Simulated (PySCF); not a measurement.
Does the structure fit the spectrum?

A compound C₃H₆O₂ gives the data below (simulated from a calculation) and was assigned the structure `COC(C)=O`.

¹³C{¹H} NMR (computed): δ 86.1 (CH2, 2C), 71.6 (CH).

¹H NMR (600 MHz, computed): δ 5.09 (m, 2H), 4.76 (m, 1H), 4.53 (m, 2H), 0.93 (br s, 1H).

All values are calculated (PySCF 2.14): GFN2-xTB structure, NMR shieldings at PBE0/pcSseg-1/GIAO. Equivalent nuclei averaged, gas phase, non-relativistic, one computed conformer.

Scale: TMS for ¹H (σref 31.72) and ¹³C (σref 186.93) (reference shieldings calculated alike).

Question: Compare with the shifts computed for the proposed structure, pairing carbons in order of shift.

Answer: Mapped SMILES: `[CH3:1][O:2][C:3]([CH3:4])=[O:5]`; H(Xn) means a hydrogen on atom n.

| atom | computed for proposal | given list | difference |
| --- | --- | --- | --- |
| C3 | 176.8 | 86.1 | +90.7 |
| C1 | 53.5 | 86.1 | -32.6 |
| C4 | 22.7 | 71.6 | -48.9 |

The rms difference is 62.4 ppm and the largest +90.7 ppm at C3 (ester carbonyl carbon). The proposal also would give 3 carbon signals, not 2. The carbon types in order of shift don't match either: C, CH3, CH3 for the proposal against CH2, CH2, CH in the data. The proposal doesn't fit.

Question: Which isomer fits?

Answer: SMILES OC1COC1.

1. Carbon types of the structure: 1 × CH, 2 × CH2, leaving 1 H on heteroatoms.
2. δC 86.1: sp3 CH2 bonded to O; deshielded by the electronegative neighbour.
3. δC 71.6: sp3 CH bonded to O; the inductive effect lowers its shielding.
4. δH 5.09, 4.53: hydrogen on an sp3 CH2 bonded to O; its carbon carries O, which withdraws density.
5. δH 4.76: hydrogen on an sp3 CH bonded to O; its carbon carries O, an electronegative neighbour.

Other isomers checked: CCC(=O)O (rms 72.2 ppm); COCC=O (rms 74.5 ppm).

This is the structure that produced the data.

OH/NH shifts are gas-phase values; hydrogen bonding in solution moves them, usually downfield. Shifts are as computed. Against solution values, carbons near 30 ppm lie about +3 ppm off and those near 130 ppm about +5 ppm. Of 1309 compounds with measured shifts, 239 miss one by over three times the rms of a fit or turn the order of signals round; such compounds aren't used in these exercises. No couplings were computed; multiplicities are counted from neighbouring protons, with m where these are inequivalent, close in shift, in a saturated or five-membered ring or joined by F or P, and br s for small geminal =CH2 splittings.

Timing: 4 timed runs behind this (PBE0/pcSseg-1 NMR shielding; inputs of 11 atoms) took 6.9 to 18 s of wall time each, on one thread of Intel Xeon Platinum 8259CL (where recorded). Some hosts were shared with other jobs.
